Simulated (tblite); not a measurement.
CH₅N, triplet, at the geometry of the source list (a higher spin typed on purpose: for a closed-shell molecule this is an excited state); GFN1-xTB run with tblite.

The tblite input:
```
$ tblite run mol.xyz --method gfn1 --charge 0 --spin 2 --etemp 2000 --json tblite.json --no-restart

# file mol.xyz
7

C     -0.56500000     0.09650000    -0.01810000
N      0.84900000    -0.09110000    -0.30040000
H     -1.13450000    -0.61880000    -0.61070000
H     -0.84960000     1.10190000    -0.32720000
H     -0.83900000    -0.03220000     1.03900000
H      1.13770000    -1.02450000    -0.02250000
H      1.40140000     0.56820000     0.23990000
```

The log (banner, timings and long lists left out):

```
xTB calculator
 | screened Coulomb repulsion
 | Coulomb electrostatics
 |  * isotropic Klopman-Ohno-Mataga-Nishimoto electrostatics
 |  * onsite third-order electrostatics
 | DFT-D3(BJ) dispersion correction

halogen bonding energy    0.0000000000000E+00 Eh
repulsion energy          9.4127705064622E-02 Eh
dispersion energy        -1.0573486800826E-03 Eh
number of electrons       1.4000000000000E+01 e
integral cutoff           1.9731147476801E+01 bohr

------------------------------------------------------------
  cycle        total energy    energy error   density error
------------------------------------------------------------
      1     -7.699902710569  -7.7929731E+00   4.3534108E-01
      2     -7.706528020971  -6.6253104E-03   2.5630478E-01
      3     -7.655987867082   5.0540154E-02   1.2417648E-01
      4     -7.673255728864  -1.7267862E-02   9.1097283E-02
      5     -7.708480083015  -3.5224354E-02   7.2707971E-03
      6     -7.708617823227  -1.3774021E-04   2.2679344E-03
      7     -7.708621247368  -3.4241417E-06   1.6412201E-03
      8     -7.708630025204  -8.7778356E-06   9.5920613E-04
      9     -7.708633659257  -3.6340534E-06   1.3813156E-04
     10     -7.708633697674  -3.8416551E-08   1.5213633E-05
------------------------------------------------------------

electronic energy        -7.8017040540584E+00 Eh
total energy             -7.7086336976738E+00 Eh

Post processing:
 | Mayer-Wiberg bond orders

[Info] JSON dump of results written to 'tblite.json'
```
